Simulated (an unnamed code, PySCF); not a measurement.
The pair A = H2S (SMILES S) (first 3 atoms), B = H2S (SMILES S); geometry from B3LYP-D3(BJ)/def2-TZVP.
(charge 0, multiplicity 1):
```xyz
6

S     -0.53155    -0.17018    -0.04666
H      0.13574     0.98160    -0.22418
H      0.51172    -0.91038    -0.45543
S      1.08796    -0.44541     3.65564
H      0.43414    -0.35369     2.48101
H      0.00742    -0.92324     4.29279
```

Rows in 6-31G* carry no dispersion term and start afresh at each structure (6-31G* with six Cartesian d functions). MP2/6-31G* freezes PySCF's default core.

Programs: the unnamed code with Gaussian orbitals; PySCF for 6-31G* rows. Each number belongs to the level named beside it.

Total energies (hartree), monomers frozen at their geometry in the pair:

```
structure                 HF/6-31G*  B3LYP/def2-TZVPPD    MP2/6-31G*
---------------------  ------------  -----------------  ------------
AB                     -797.3340779       -798.8573068  -797.5788276
A in the pair's basis  -398.6672431       -399.4280843  -398.7890321
B in the pair's basis  -398.6671139       -399.4280284  -398.7887591
A                      -398.6669428       -399.4280043  -398.7883888
B                      -398.6668685       -399.4279891  -398.7883670
```

**Question.** Work out the interaction energy without and with the counterpoise correction, and the superposition error, for each level.

**Answer.** 
E(AB) − E(A) − E(B), times 627.509 kcal/mol, with the monomers in their own basis and then in the pair's basis:
- HF/6-31G*: -0.17 uncorrected, 0.18 corrected; the monomers gain 0.34 kcal/mol from borrowed functions
- B3LYP/def2-TZVPPD: -0.82 uncorrected, -0.75 corrected; the monomers gain 0.07 kcal/mol from borrowed functions
- MP2/6-31G*: -1.30 uncorrected, -0.65 corrected; the monomers gain 0.65 kcal/mol from borrowed functions
